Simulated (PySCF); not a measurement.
Spectrum to structure. Method used: TDDFT PBE0/def2-SVPD, vertical, gas phase, core orbitals frozen in the response in PySCF. Geometries: PBE0-D3(BJ)/def2-SVP, one conformer each.

```tsv
state	E (eV)	λ (nm)	f
S1	2.39	518.7	0.0034
S2	4.41	280.8	0.0001
S3	4.42	280.3	0.0010
S4	5.73	216.3	0.0001
S5	5.94	208.7	0.056
S6	6.44	192.7	0.0000
S7	6.71	184.8	0.0000
S8	7.14	173.8	0.0000
S9	7.26	170.9	0.045
S10	7.61	162.9	0.173
```

Triplets computed (Tamm–Dancoff): 1.36, 3.88, 3.89, 4.06 eV.

**Question.** Which candidate is it?
A. `B1C=CBC=C1`
B. `C[C@@H]1S[C@H]1C`
C. `C1C=CBC=1`

**Answer.** C. Its S1, at 2.39 eV, is the lowest among the candidates; the nearest of the others has S1 at 2.97 eV. S1 is HOMO→LUMO (100%). Löwdin shares by element: HOMO carbon 88%; LUMO carbon 48% or more, boron 29% (atoms not listed hold the other 23%). At the same level the other candidates give, for their lowest levels:
- `B1C=CBC=C1`: 2.97 eV (f 0.000); 3.24 eV (f 0.000); 3.89 eV (f 0.017); 4.26 eV (f 0.002); 5.11 eV (f 0.110); T1 2.07 eV; HOMO -7.71, LUMO -3.49 eV
- `C[C@@H]1S[C@H]1C`: 4.88 eV (f 0.000); 6.21 eV (f 0.004); 6.28 eV (f 0.052); 6.56 eV (f 0.040); 6.84 eV (f 0.002); T1 4.44 eV; HOMO -6.46, LUMO 0.16 eV

Timing: 3 timed runs behind this (TDDFT PBE0/def2-SVPD; inputs of 10 to 13 atoms) took 16 to 75 s of wall time each, on one thread of Arm Neoverse V1 (where recorded). Some hosts were shared with other jobs, which can slow a run.
